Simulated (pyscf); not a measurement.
This saddle point was located with ωB97X-D3(BJ)/def2-SVP in PySCF.

```xyz
8

O      0.2573    -0.7522     1.0753
Cr    -0.9574    -0.6132     0.1728
O     -0.9839    -1.7937    -0.7895
F     -1.8430     1.0902    -0.1417
F     -2.2982    -0.8655     1.2054
S      0.3699     0.7070    -1.4482
H     -0.8910     1.3705    -0.9256
H     -0.2271     0.1799    -2.5362
```

Surface: singlet, charge 0. Lowest wavenumbers (cm⁻¹): 838i, 81, 215, 244, 289.

Problem. Name the species on either side of this saddle.

Solution. O=Cr(=O)(F)–F + H₂S ⇌ O=Cr(=O)(F)–SH + HF, a four-centre exchange read from left to right: Cr–F, H–S broken and Cr–S, F–H formed. At ωB97M-D3(BJ)/def2-TZVP it lies +0.67 eV from the left side and +0.66 eV from the right (each side as separated species at their lowest minima found). One saddle was located; it need not be the lowest between these sides.
